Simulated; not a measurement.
A nudged elastic band was laid between two geometries of AlH₆NO (9 atoms, charge 0, multiplicity 1).

The calculation used an electronic-structure code, RKS B3LYP-D4/def2-SVP.

- movable images: 5
- climbing image: yes
- spring: 5.0 eV/Å²
- optimiser: quadratic models (default)
- start path: through a guess of the saddle point
- force threshold: 0.05 eV/Å
- iteration limit: 60
- end points: relaxed

First end point:

```xyz
9
Properties=species:S:1:pos:R:3
Al -0.160 -0.028 0.100
H -0.189 -1.086 1.292
N 1.544 0.354 -0.554
H 2.337 -0.226 -0.282
H 1.681 0.612 -1.531
H -1.369 0.176 -0.906
O 0.106 1.737 1.041
H 1.018 1.675 0.606
H 0.219 1.754 2.003
```

Last end point:

```xyz
9
Properties=species:S:1:pos:R:3
Al 0.132 0.595 -0.617
H -0.262 -0.044 3.291
N 1.733 0.135 -1.225
H 1.875 -0.548 -1.964
H 2.632 0.486 -0.909
H -1.168 -0.035 -1.231
O -0.069 1.735 0.642
H 0.606 2.239 1.105
H -0.291 0.405 2.676
```

What changes between the two ends?

Bonds broken: Al1–H2, O7–H9. Bonds formed: H2–H9. AlH6NO becomes AlH4NO + H2.

What energy profile does the band end with?

The forces met the threshold. The highest image is number 2 of 0 to 6, 17.7 kcal/mol above the first end and 23.7 kcal/mol above the last; the last end lies 6.0 kcal/mol below the first. The profile has 2 maxima (images 2, 4) with wells between them (image 3): this band takes more than one step, which may be the mechanism or a detour left from its start path. A vibrational analysis at the climbing image gives one clearly imaginary mode, 1205i cm⁻¹: a first-order saddle point. Another band between the same ends, with other settings, climbed to 0.481 eV only, so this may not be the lowest route. The orbitals stay closed-shell, which can raise the energy where a bond breaks towards radicals; this wasn't checked here.

| image | path coordinate (Å) | energy (kcal/mol) | Al1–H2 (Å) | O7–H9 (Å) | H2–H9 (Å) |
| --- | --- | --- | --- | --- | --- |
| 0 | 0.00 | 0.0 | 1.59 | 0.97 | 2.96 |
| 1 | 1.11 | 3.5 | 1.61 | 0.97 | 2.25 |
| 2 | 2.21 | 17.7 | 1.80 | 1.22 | 1.08 |
| 3 | 4.00 | -5.3 | 3.32 | 2.64 | 0.76 |
| 4 | 5.79 | 1.0 | 2.63 | 2.94 | 0.76 |
| 5 | 7.57 | -5.5 | 2.90 | 2.64 | 0.76 |
| 6 | 9.34 | -6.0 | 3.98 | 2.44 | 0.76 |

What is the geometry of the highest image?


```xyz
9
Properties=species:S:1:pos:R:3:forces:R:3
Al 0.018 0.393 -0.096 0.00 0.00 0.00
H -0.165 -0.411 1.501 0.00 0.00 0.00
N 1.608 0.132 -0.858 0.00 0.00 0.00
H 2.513 0.090 -0.400 0.00 0.00 0.00
H 1.707 -0.173 -1.822 0.00 0.00 0.00
H -1.296 0.307 -0.959 0.00 0.00 0.00
O 0.028 1.741 1.224 0.00 0.00 0.00
H 0.818 2.254 1.449 0.00 0.00 0.00
H -0.044 0.635 1.728 0.00 0.01 0.00
```

The band took 31 iterations and roughly 6 core-minutes.

The run took 6.3 min on 1 thread of Arm Neoverse V1, with other jobs on the host, peak memory 0.16 GiB.
